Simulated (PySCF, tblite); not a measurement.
# C₂HClF₂: metal-cation adducts, NMR shifts

What do calculations give for the metal-cation adducts, NMR shifts of C₂HClF₂ (`FC(F)=CCl`)?

Programs: tblite 0.8.0 and PySCF 2.14.0, with routines of our own; each step states its level. All values are computed. Atoms count from 0.

## 1. The starting structure

6 atoms, charge 0, multiplicity 1; geometry from: start built from the parent or by distance geometry.

## 2. Relaxing the molecule with GFN2-xTB

Job settings and geometry (Å):

```
{"job": {"kind": "relax", "xc": "GFN2-xTB", "basis": "xTB"}, "charge": 0, "multiplicity": 1}
F     -0.992900     1.317500     0.634500
C     -0.666000     0.096600     0.167400
F     -1.564600    -0.916700     0.135600
C      0.575100    -0.199000    -0.228100
Cl     1.896900     0.931700    -0.193500
H      0.757800    -1.226000    -0.559100
```

Started as:

```sh
$ OMP_NUM_THREADS=1 python redox_run.py task.json out
```

One launch serves the whole session: the jobs run in the order shown.

Log:

```text
step      E/eV     max force
  0    -510.50557    1.545
  1    -510.58671    1.212
  2    -510.66893    0.953
  3    -510.68855    0.632
  4    -510.70068    0.369
  5    -510.71194    0.183
  6    -510.71293    0.161
  7    -510.71500    0.110
  8    -510.71590    0.096
  9    -510.71624    0.040
 10    -510.71630    0.033
 11    -510.71638    0.034
 12    -510.71652    0.045
 13    -510.71670    0.054
 14    -510.71683    0.034
 15    -510.71686    0.012
 16    -510.71687    0.007
```

Relaxation path:

| step | energy from step 0 (eV) | largest force (eV/Å) |
| --- | --- | --- |
| 0 | 0.0000 | 1.5450 |
| 1 | -0.0811 | 1.2117 |
| 2 | -0.1634 | 0.9534 |
| 3 | -0.1830 | 0.6321 |
| 4 | -0.1951 | 0.3694 |
| 5 | -0.2064 | 0.1829 |
| 6 | -0.2074 | 0.1611 |
| 7 | -0.2094 | 0.1099 |
| 8 | -0.2103 | 0.0958 |
| 9 | -0.2107 | 0.0405 |
| 10 | -0.2107 | 0.0333 |
| 11 | -0.2108 | 0.0338 |
| 12 | -0.2110 | 0.0455 |
| 13 | -0.2111 | 0.0542 |
| 14 | -0.2113 | 0.0345 |
| 15 | -0.2113 | 0.0117 |
| 16 | -0.2113 | 0.0070 |

Close pairs (by a distance rule), those that changed most:

| bond | before (Å) | after (Å) | change (Å) |
| --- | --- | --- | --- |
| C3–Cl4 | 1.740 | 1.712 | -0.028 |
| C1–F2 | 1.355 | 1.327 | -0.028 |
| F0–C1 | 1.347 | 1.320 | -0.027 |
| C3–H5 | 1.094 | 1.077 | -0.017 |
| C1–C3 | 1.336 | 1.323 | -0.013 |

The next job starts from the end point, and lists it.

## 3. Vibrational analysis with GFN2-xTB

Job settings and geometry (Å):

```
{"job": {"kind": "ir", "xc": "GFN2-xTB", "basis": "xTB"}, "charge": 0, "multiplicity": 1}
F     -1.049153     1.243681     0.626623
C     -0.628149     0.077363     0.173360
F     -1.624329    -0.798934     0.164971
C      0.598070    -0.221518    -0.223584
Cl     1.877301     0.915777    -0.209486
H      0.832505    -1.212389    -0.575033
```

Log:

```text
mode    cm-1     km/mol
  1     161.3      3.10
  2     230.7      3.17
  3     388.4      9.13
  4     484.3     26.36
  5     509.5      4.57
  6     760.8     23.14
  7     799.6      1.13
  8     935.6    108.73
  9    1126.2    142.33
 10    1226.3    122.06
 11    1736.7    157.94
 12    3104.0     12.71
ZPE 68.567  H(298)-E 84.174  G(298)-E -7.466 kJ/mol  S 307.36 J/(mol K)
```

Which atoms move in the most intense modes:

| cm⁻¹ | km/mol | atoms |
| --- | --- | --- |
| 388 | 9.1 | F2 44 %, Cl4 29 %, F0 17 % |
| 484 | 26.4 | C1 79 %, C3 11 % |
| 761 | 23.1 | H5 84 %, C3 15 % |
| 936 | 108.7 | F0 29 %, C3 29 %, F2 17 %, H5 16 % |
| 1126 | 142.3 | H5 52 %, C1 23 %, F2 14 % |
| 1226 | 122.1 | C1 54 %, H5 26 % |
| 1737 | 157.9 | C1 60 %, C3 37 % |
| 3104 | 12.7 | H5 92 % |

## 4. Relaxing the molecule at PBE0-D3(BJ)/def2-SVP

Settings changed since step 3:

```diff
@@ -1,2 +1,2 @@
-{"job": {"kind": "ir", "xc": "GFN2-xTB", "basis": "xTB"}, "charge": 0, "multiplicity": 1}
+{"job": {"xc": "PBE0", "basis": "def2-SVP", "d3": "d3bj", "grid": 1, "kind": "geom"}, "charge": 0, "multiplicity": 1}
 F     -1.049153     1.243681     0.626623
```

Log:

```text
step   0  E = -735.87659168  max force = 0.027540
step   1  E = -735.87361903  max force = 0.016416
step   2  E = -735.87566536  max force = 0.016572
step   3  E = -735.87705321  max force = 0.008284
step   4  E = -735.87707745  max force = 0.007386
step   5  E = -735.87730689  max force = 0.003232
step   6  E = -735.87733805  max force = 0.000281
step   7  E = -735.87734268  max force = 0.000327
optimisation converged
```

Wall time 25 s (1 thread of Arm Neoverse N1, shared host).

The steps of the relaxation: (the energy doesn't fall at every step)

| step | energy from step 0 (eV) | largest force component (eV/Å) |
| --- | --- | --- |
| 0 | 0.0000 | 1.4162 |
| 1 | 0.0809 | 0.8441 |
| 2 | 0.0252 | 0.8522 |
| 3 | -0.0126 | 0.4260 |
| 4 | -0.0132 | 0.3798 |
| 5 | -0.0195 | 0.1662 |
| 6 | -0.0203 | 0.0144 |
| 7 | -0.0204 | 0.0168 |

Distances of close pairs at the start and the end, largest changes first:

| bond | before (Å) | after (Å) | change (Å) |
| --- | --- | --- | --- |
| C1–F2 | 1.327 | 1.309 | -0.018 |
| F0–C1 | 1.320 | 1.303 | -0.017 |
| C3–H5 | 1.077 | 1.089 | +0.012 |
| C1–C3 | 1.323 | 1.331 | +0.008 |
| C3–Cl4 | 1.712 | 1.714 | +0.002 |

The final coordinates are the input of the step that follows.

| at the end point | value |
| --- | --- |
| point group (found at 0.08 Å tolerance) | Cs |
| rotational constants (GHz, main isotopes) | 10.777, 2.286, 1.886 |
| dipole moment (D) | 0.96 |

## 5. Harmonic vibrations (C₂HClF₂): PBE0-D3(BJ)/def2-SVP

Job settings and geometry (Å):

```
{"job": {"xc": "PBE0", "basis": "def2-SVP", "d3": "d3bj", "grid": 2, "kind": "hessian"}, "charge": 0, "multiplicity": 1}
F     -0.568690     1.525081     0.569341
C     -0.568029     0.270119     0.218230
F     -1.747293    -0.274652     0.378640
C      0.483521    -0.399505    -0.247265
Cl     2.019164     0.332603    -0.453702
H      0.385667    -1.451828    -0.511155
```

Log:

```text
coarse grid: 6592 points
cycle   1  E = -735.7223921576  dE =  7.886e-01  |g| = 6.338e-01  |ddm| = 2.736e+00
cycle   2  E = -735.6497445920  dE =  7.265e-02  |g| = 9.007e-01  |ddm| = 1.172e+00
cycle   3  E = -735.7963909166  dE = -1.466e-01  |g| = 4.132e-02  |ddm| = 7.068e-01
cycle   4  E = -735.7966751336  dE = -2.842e-04  |g| = 2.443e-02  |ddm| = 7.198e-02
cycle   5  E = -735.7968089017  dE = -1.338e-04  |g| = 7.373e-03  |ddm| = 3.068e-02
cycle   6  E = -735.7968211692  dE = -1.227e-05  |g| = 1.210e-03  |ddm| = 6.881e-03
cycle   7  E = -735.7968214818  dE = -3.125e-07  |g| = 3.680e-04  |ddm| = 1.266e-03
final grid: 62744 points
cycle   8  E = -735.8773361007  dE = -1.273e-05  |g| = 4.203e-03  |ddm| = 1.208e-02
cycle   9  E = -735.8773325495  dE =  3.551e-06  |g| = 6.038e-03  |ddm| = 8.375e-03
cycle  10  E = -735.8773399405  dE = -7.391e-06  |g| = 6.131e-04  |ddm| = 5.221e-03
cycle  11  E = -735.8773400172  dE = -7.672e-08  |g| = 1.903e-04  |ddm| = 7.965e-04
cycle  12  E = -735.8773400258  dE = -8.636e-09  |g| = 3.985e-05  |ddm| = 2.184e-04
cycle  13  E = -735.8773400262  dE = -3.688e-10  |g| = 8.167e-06  |ddm| = 3.874e-05
cycle  14  E = -735.8773400262  dE = -8.299e-12  |g| = 2.407e-06  |ddm| = 1.113e-05
converged SCF energy = -735.8773400262

mode    cm-1
  1     193.8
  2     243.1
  3     443.8
  4     596.0
  5     618.4
  6     777.7
  7     870.3
  8    1015.8
  9    1226.0
 10    1414.9
 11    1832.3
 12    3271.7
ZPE 74.789  H(298)-E 89.566  G(298)-E -0.527 kJ/mol  S 302.17 J/(mol K)
```

Wall time 76 s (1 thread of Arm Neoverse N1, shared host); peak memory 1.1 GiB.

Zero-point energy 74.79 kJ/mol (xTB gave 68.57).

## 6. Single point (C₂HClF₂): wB97X-D3(BJ)/def2-TZVP

Geometry: PBE0-D3(BJ)/def2-SVP.

Job settings and geometry (Å):

```
{"job": {"kind": "sp", "xc": "wB97X", "basis": "def2-TZVP", "d3": "d3bj", "grid": 2}, "charge": 0, "multiplicity": 1}
F     -0.568690     1.525081     0.569341
C     -0.568029     0.270119     0.218230
F     -1.747293    -0.274652     0.378640
C      0.483521    -0.399505    -0.247265
Cl     2.019164     0.332603    -0.453702
H      0.385667    -1.451828    -0.511155
```

Log:

```text
coarse grid: 6592 points
cycle   1  E = -736.7378056662  dE =  9.383e-01  |g| = 7.361e-01  |ddm| = 2.142e+00
cycle   2  E = -736.7467416266  dE = -8.936e-03  |g| = 7.883e-01  |ddm| = 7.494e-01
cycle   3  E = -736.8418842583  dE = -9.514e-02  |g| = 5.914e-02  |ddm| = 3.374e-01
cycle   4  E = -736.8424527684  dE = -5.685e-04  |g| = 2.352e-02  |ddm| = 5.150e-02
cycle   5  E = -736.8425753976  dE = -1.226e-04  |g| = 7.057e-03  |ddm| = 2.471e-02
cycle   6  E = -736.8425882452  dE = -1.285e-05  |g| = 2.041e-03  |ddm| = 8.046e-03
cycle   7  E = -736.8425897688  dE = -1.524e-06  |g| = 9.709e-04  |ddm| = 3.628e-03
final grid: 62744 points
cycle   8  E = -736.8395558051  dE = -4.689e-05  |g| = 7.945e-03  |ddm| = 2.382e-02
cycle   9  E = -736.8395560701  dE = -2.649e-07  |g| = 7.055e-03  |ddm| = 6.466e-03
cycle  10  E = -736.8395621838  dE = -6.114e-06  |g| = 8.906e-04  |ddm| = 3.219e-03
cycle  11  E = -736.8395622944  dE = -1.106e-07  |g| = 8.527e-05  |ddm| = 4.786e-04
cycle  12  E = -736.8395622962  dE = -1.778e-09  |g| = 3.515e-05  |ddm| = 1.093e-04
converged SCF energy = -736.8395622962
```

It took 12 s on 1 thread of Arm Neoverse N1, shared host.

The fields below are evaluated on a grid from the run's orbitals.

Frontier orbitals at wB97X/def2-TZVP, with the share of their density that lies nearest to each atom:

| orbital | energy (eV) | lies on |
| --- | --- | --- |
| HOMO | -9.77 | Cl4 31 %; C1, C3 about 26 % each; F0, F2 about 7 % each |
| LUMO | 2.40 | C1 40 %; C3 28 %; H5 10 % |

ELF in a plane through or near 6 of the atoms.

Ten even steps from '0' (0.00) to '9' (1.00):
```
0000000000000000000000000000
0000000000000000000000000000
0000000000000000000000000000
0000000001342000000000000000
0000000017898300000000000000
0000000049999610134320000000
0000000039999710378753000000
0000000018999510587776200000
0001343214641453573687300000
0013678766633682277776200000
0025789868852871533332100000
0025787253763433663000000000
0013674472750026668630000000
0001357668860048448752000000
0000126788850047887531000000
0000003566520013543100000000
0000001233210001211000000000
0000000000000000000000000000
0000000000000000000000000000
0000000000000000000000000000
```
The map spans 9.0 Å across and 7.9 Å up, centred on the molecule. Atoms in the plane (x, y in Å): F0 (1.1, -1.4), C1 (0.7, -0.1), F2 (1.7, 0.7), C3 (-0.6, 0.3), Cl4 (-1.9, -0.9), H5 (-0.9, 1.3).

log10 of the density (e/Å³) in the same plane.

Ten even steps from ' ' (-4.0) to '@' (2.0):
```
                                                        
                                                        
                  ..........                            
              ....::::--::::::....::::::....            
            ....::----------::::::------::::..          
            ..::--==++++++==----==========--::..        
        ....::--==++******++====++******++==--::..      
    ..::::::----==++**##****++++**##%%####++==--::..    
  ..::::--======++****####********##%%%%##**==--::..    
  ..::--==++++********##%%##############**++==--::..    
..::--====++************########%%******++==--::..      
..::--==++**##%%@@##************##****++==--::::..      
..::--==++**##%%@@##****++++++**##%%##**++--::..        
....----==++****##****++====++**%%@@##**++==::..        
  ..::----==++++**++++======++**####**++==--::..        
    ..::::--==========------====++++++==--::..          
    ....::::------------::::----======--::::            
        ....::::::::::::......::::::::....              
              ........                                  
                                                        
```
The map spans 9.0 Å across and 7.9 Å up, centred on the molecule. Atoms in the plane (x, y in Å): F0 (1.1, -1.4), C1 (0.7, -0.1), F2 (1.7, 0.7), C3 (-0.6, 0.3), Cl4 (-1.9, -0.9), H5 (-0.9, 1.3).

On the surface of density 0.002 e/bohr³ the electrostatic potential runs from -0.36 V near Cl4 to 1.51 V near H5.

## 7. Optimising the geometry with GFN2-xTB

This step treats C₂HBeClF₂ (+2), `FC(F)=CCl.[Be+2]`.

Job settings and geometry (Å):

```
{"job": {"kind": "relax", "xc": "GFN2-xTB", "basis": "xTB"}, "charge": 2, "multiplicity": 1}
F     -0.552400     1.519000     0.564100
C     -0.578800     0.278800     0.195200
F     -1.729800    -0.282300     0.381800
C      0.481000    -0.384900    -0.267900
Cl     2.015900     0.328800    -0.442400
H      0.374700    -1.453600    -0.519900
Be    -1.041500     0.792000    -1.423100
```

Log:

```text
step      E/eV     max force
  0    -492.71679    4.129
  1    -492.92424    1.463
  2    -493.01334    1.014
  3    -493.09944    0.768
  4    -493.16157    0.866
  5    -493.22878    0.994
  6    -493.32786    1.069
  7    -493.50284    1.722
  8    -493.66248    1.630
  9    -493.87358    1.324
 10    -494.00255    1.262
 11    -494.21331    1.341
 12    -494.40393    2.095
 13    -494.55843    2.549
 14    -494.72517    1.175
 15    -494.82829    1.229
 16    -494.95560    3.831
 17    -495.09824    1.655
 18    -495.21648    1.156
 19    -495.30379    1.063
 20    -495.36211    0.957
 21    -495.44852    0.846
 22    -495.51437    0.889
 23    -495.60721    0.725
 24    -495.66724    0.566
 25    -495.66737    1.136
 26    -495.69692    0.423
 27    -495.71178    0.438
 28    -495.77807    0.533
 29    -495.80865    0.556
 30    -495.81798    1.162
 31    -495.83621    0.381
 32    -495.84379    0.225
 33    -495.84871    0.312
 34    -495.85884    0.440
 35    -495.87064    0.493
 36    -495.88333    0.397
 37    -495.89424    0.305
 38    -495.90050    0.460
 39    -495.90928    0.567
 40    -495.91959    0.498
 41    -495.95683    0.518
 42    -495.96674    0.430
 43    -495.97875    0.691
 44    -495.98533    0.133
 45    -495.98825    0.192
 46    -495.99245    0.320
 47    -495.99610    0.302
 48    -496.00797    0.215
 49    -496.01556    0.272
 50    -496.01978    0.349
 51    -496.01694    0.572
 52    -496.02568    0.181
 53    -496.02794    0.187
 54    -496.03381    0.455
 55    -496.03823    0.095
 56    -496.03951    0.110
 57    -496.04042    0.088
 58    -496.04084    0.106
 59    -496.04262    0.149
 60    -496.04452    0.163
 61    -496.04675    0.130
 62    -496.04808    0.080
 63    -496.04879    0.067
 64    -496.04935    0.094
 65    -496.05043    0.147
 66    -496.05196    0.166
 67    -496.05308    0.121
 68    -496.05353    0.063
 69    -496.05381    0.036
 70    -496.05402    0.078
 71    -496.05433    0.063
 72    -496.05480    0.043
 73    -496.05508    0.034
 74    -496.05536    0.045
 75    -496.05554    0.087
 76    -496.05567    0.057
 77    -496.05588    0.084
 78    -496.05633    0.091
 79    -496.05681    0.072
 80    -496.05700    0.047
 81    -496.05705    0.016
 82    -496.05706    0.002
```

Step by step: (not every step is listed)

| step | energy from step 0 (eV) | largest force (eV/Å) |
| --- | --- | --- |
| 0 | 0.0000 | 4.1291 |
| 1 | -0.2074 | 1.4627 |
| 2 | -0.2966 | 1.0139 |
| 3 | -0.3827 | 0.7683 |
| 4 | -0.4448 | 0.8659 |
| 5 | -0.5120 | 0.9940 |
| 6 | -0.6111 | 1.0686 |
| 7 | -0.7860 | 1.7220 |
| 8 | -0.9457 | 1.6296 |
| 14 | -2.0084 | 1.1750 |
| 20 | -2.6453 | 0.9569 |
| 26 | -2.9801 | 0.4234 |
| 32 | -3.1270 | 0.2250 |
| 38 | -3.1837 | 0.4598 |
| 44 | -3.2685 | 0.1332 |
| 50 | -3.3030 | 0.3487 |
| 56 | -3.3227 | 0.1096 |
| 62 | -3.3313 | 0.0800 |
| 68 | -3.3367 | 0.0632 |
| 74 | -3.3386 | 0.0452 |
| 77 | -3.3391 | 0.0836 |
| 78 | -3.3395 | 0.0915 |
| 79 | -3.3400 | 0.0725 |
| 80 | -3.3402 | 0.0467 |
| 81 | -3.3403 | 0.0160 |
| 82 | -3.3403 | 0.0024 |

Distances of close pairs at the start and the end, largest changes first:

| bond | before (Å) | after (Å) | change (Å) |
| --- | --- | --- | --- |
| F0–C1 | 1.294 | 3.357 | +2.063 |
| F0–Be6 | 2.172 | 1.323 | -0.849 |
| C1–Be6 | 1.760 | 2.038 | +0.279 |
| C3–Cl4 | 1.702 | 1.597 | -0.104 |
| C3–H5 | 1.103 | 1.150 | +0.047 |
| C1–C3 | 1.333 | 1.379 | +0.045 |
| C1–F2 | 1.294 | 1.253 | -0.041 |

The end geometry stands in the next job.

## 8. Infrared spectrum with GFN2-xTB

Job settings and geometry (Å):

```
{"job": {"kind": "ir", "xc": "GFN2-xTB", "basis": "xTB"}, "charge": 2, "multiplicity": 1}
F     -1.556147     2.838521    -0.887591
C     -0.470179    -0.172946     0.123442
F     -1.467436    -0.685899     0.681420
C      0.758215    -0.749828    -0.120489
Cl     2.294842    -0.689081     0.311829
H      0.530954    -1.375692    -1.058663
Be    -1.121144     1.632759    -0.562105
```

Log:

```text
mode    cm-1     km/mol
  1      54.3     17.81
  2     106.9     55.34
  3     149.8     30.21
  4     187.1     33.57
  5     207.7     47.59
  6     256.8     49.37
  7     386.7     60.56
  8     470.6     38.77
  9     694.2     52.80
 10     784.9     24.14
 11     947.4     19.23
 12    1167.5    244.20
 13    1402.6    197.65
 14    1524.6    199.74
 15    2369.1    345.96
ZPE 64.061  H(298)-E 86.163  G(298)-E -21.440 kJ/mol  S 360.90 J/(mol K)
```

The strongest bands and the atoms that carry them (share of the mass-weighted mode):

| cm⁻¹ | km/mol | atoms |
| --- | --- | --- |
| 107 | 55.3 | Be6 41 %, F0 21 %, F2 12 % |
| 257 | 49.4 | C3 32 %, Be6 26 %, C1 16 %, H5 11 % |
| 387 | 60.6 | F2 29 %, C1 29 %, H5 24 % |
| 694 | 52.8 | H5 40 %, C3 34 % |
| 1168 | 244.2 | C3 64 %, F2 20 %, C1 11 % |
| 1403 | 197.7 | Be6 69 %, F0 30 % |
| 1525 | 199.7 | C1 65 %, F2 20 %, C3 14 % |
| 2369 | 346.0 | H5 93 % |

(Continued in part 2 of 4.)
